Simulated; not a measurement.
The same path of BFH₄S (7 atoms, charge 0, multiplicity 1) was run twice with different band settings. Lost on the way: B1–H2, S5–H7. Made: H2–H7.

All numbers below come from an electronic-structure code, RKS PBE-D4/def2-SVP.

Relaxed end points:

```xyz
7
Properties=species:S:1:pos:R:3
B 0.032 0.072 0.042
H 0.314 0.696 1.061
H 0.868 -0.031 -0.850
F -1.283 0.065 -0.336
S 0.373 -1.935 0.902
H -0.235 -2.689 -0.059
H -0.717 -2.014 1.719
```

```xyz
7
Properties=species:S:1:pos:R:3
B 0.075 -0.535 -0.881
H -0.236 -0.098 3.216
H 0.945 0.287 -1.086
F -1.176 -0.292 -1.275
S 0.514 -2.071 -0.046
H -0.742 -2.605 -0.056
H -0.029 -0.522 2.608
```

Common settings: movable images 5; climbing image yes; spring 5.0 eV/Å²; optimiser quadratic models (default); force threshold 0.03 eV/Å; iteration limit 60; end points relaxed.

| run | start path |
| --- | --- |
| 1 | through a guess of the saddle point |
| 2 | straight line |

**Question.** What does each run give, and how far can it be trusted?

**Answer.** Run 1: converged after 20 iterations, highest image 0.592 eV above the first end. A vibrational analysis at the climbing image gives one clearly imaginary mode, 697i cm⁻¹: a first-order saddle point.
Run 2: converged after 18 iterations, highest image 0.592 eV above the first end. Another band between the same ends (5 images) ends at a top of the same energy, where a vibrational analysis finds 1 clearly imaginary mode.
The orbitals stay closed-shell, which can raise the energy where a bond breaks towards radicals; this wasn't checked here.

Wall-clock times: PBE-D4/def2-SVP relaxation (2 runs, 7 atoms), 26 to 45 s each; PBE-D4/def2-SVP vibrational analysis, 36 s; PBE-D4/def2-SVP path search (2 runs, 7 atoms), 2 to 2.2 min each. They ran on one thread of Arm Neoverse V1. Launch command: `dft run input.yaml --threads 1 --pin off --max-ram 2048MiB --backend cpu --events-out ev --progress --plain --runs-dir out`. Each time covers all that its run computed. The hosts were shared, and the program was a development build.
